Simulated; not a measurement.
Results of PBE (PAW) for diamond-structure Si.

Run with plane-wave cutoff 500 eV, 6×8×1 k mesh (along the axes of the cell as run), gaussian smearing 0.02 eV, scalar-relativistic PAW data made under PBE.

Q: Predict the surface energy of the (110) face.

A: 
- surface energy of the (110) face: 1.75 J/m²

The slab of 16 atoms is relaxed and unreconstructed.

Static lattice: no zero-point or thermal effects.

The program is an electronic-structure code.
